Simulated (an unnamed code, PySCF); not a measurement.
Enthalpy of formation at 298 K: 9 cases among radicals of silanes and organosilanes, in kcal/mol, species as SMILES. Set-up: frozen cores in correlated levels; six Cartesian d functions in 6-31G* and its kin unless marked 5d; no dispersion term unless named; non-relativistic; no spin-orbit coupling; 6-311+G** with 5d, 6d on Na to Ar in the unnamed code; open shells spin-unrestricted. Basis-set limits of correlation are two-point, X^-3; Hartree-Fock from the larger set. The bracket is a focal-point correction in the basis named. Ab initio and DFT rows: single points at B3LYP-D3(BJ) geometries (unnamed code), with unscaled harmonic terms from B3LYP/6-31G* (unnamed code) at its own minima, enthalpies of formation by atomisation with measured atoms.

Coupled cluster (unnamed code) is a level with limits of its own, used here on species with T1 under 0.025 (0.045 for open shells) and stable references: (a) RI-MP2/CBS(cc-pV(T+d)Z,cc-pV(Q+d)Z)+[CCSD(T)-MP2]/cc-pV(T+d)Z; (b) RI-MP2/CBS(def2-TZVPPD,def2-QZVPPD)+[CCSD(T)-MP2]/def2-TZVPPD; (c) CCSD(T)/CBS(aug-cc-pV(T+d)Z,aug-cc-pV(Q+d)Z); (d) CCSD(T)/CBS(cc-pV(T+d)Z,cc-pV(Q+d)Z).

| species | atoms | coupled cluster | difference of PBE/6-31G* (unnamed code) | difference of PBE/def2-SVP (unnamed code) | difference of B3LYP/6-31G** (unnamed code) | difference of M06-2X/6-31G* (5d) (PySCF) | difference of M06-2X/6-311+G** (PySCF) | difference of B3LYP-D3(BJ)/def2-TZVPD (unnamed code + dftd3) | difference of wB97X-V/def2-TZVPD (unnamed code) |
|---|---|---|---|---|---|---|---|---|---|
| [SiH2][SiH3] (Si2H5) | 7 | 50.8 (b) | 12.5 | 12.3 | 5.2 | 7.4 | 7.6 | -1.7 | -4.2 |
| C[SiH2] (CH5Si) | 7 | 33.1 (b) | 1.6 | 1.1 | 0.1 | 2.4 | 3.9 | -2.4 | -1.6 |
| C[SiH][SiH3] | 10 | 38.5 (c) | 7.6 | 6.9 | 5.7 | 7.2 | 9.3 | -2.0 | -4.0 |
| CC[SiH2] | 10 | 31.6 (c) | -5.0 | -6.2 | -0.8 | 0.1 | 4.8 | -3.2 | -2.1 |
| [CH2]C[SiH3] | 10 | 37.8 (c) | -1.6 | -4.0 | 0.4 | 4.4 | 7.4 | -4.1 | -3.2 |
| [CH2][SiH](C)[SiH3] | 13 | 35.1 (d) | 7.0 | 5.2 | 7.6 | 10.5 | 13.6 | -2.6 | -4.3 |
| C[Si]([SiH3])[SiH3] | 13 | 42.6 (d) | 14.4 | 13.4 | 12.3 | 12.5 | 15.1 | -1.4 | -5.8 |
| [CH2][SiH2]C[SiH3] | 13 | 33.6 (d) | 12.0 | 9.2 | 10.6 | 11.3 | 14.0 | -1.3 | -3.8 |
| CC(C)(C)[SiH2] | 16 | 20.7 (a) | -14.4 | -16.9 | 1.9 | -2.5 | 7.9 | -2.1 | -1.3 |

```tsv
level	cases	mean signed difference	mean absolute difference	median absolute difference	largest absolute difference
PBE/6-31G* (unnamed code)	9	3.79	8.46	7.60	14.4
PBE/def2-SVP (unnamed code)	9	2.33	8.36	6.90	16.9
B3LYP/6-31G** (unnamed code)	9	4.78	4.96	5.20	12.3
M06-2X/6-31G* (5d) (PySCF)	9	5.92	6.48	7.20	12.5
M06-2X/6-311+G** (PySCF)	9	9.29	9.29	7.90	15.1
B3LYP-D3(BJ)/def2-TZVPD (unnamed code + dftd3)	9	-2.31	2.31	2.10	4.1
wB97X-V/def2-TZVPD (unnamed code)	9	-3.37	3.37	3.80	5.8
```

PBE/6-31G* lies above in 6 of 9 cases and within 2 kcal/mol in 2; mean signed difference 3.79 kcal/mol, mean absolute 8.46 kcal/mol (5.66 over the 5 cases of up to 10 atoms, 11.95 over the larger). These figures hold for the species listed.

How the rows were picked: cases drawn at random among the computed members of the class with clean coupled-cluster diagnostics. The batch they came from held 19 cases of this property in the class: 1 with a tabulated value, 12 with clean coupled cluster alone, 6 with neither, which enter no statistics. The levels are drawn from those run on every case listed, the commonest habits more often. No case is left out for the size of its miss. Left out are saddle points of the reference geometry, anions that the best level run finds unbound, excited spin states, species near biochemistry, 298 K rows of species without real B3LYP wavenumbers, cases with under five habitual levels, runs that failed or that the program found above a lower state of the same kind, table entries that another table contradicts, and a share of species set aside by lot.
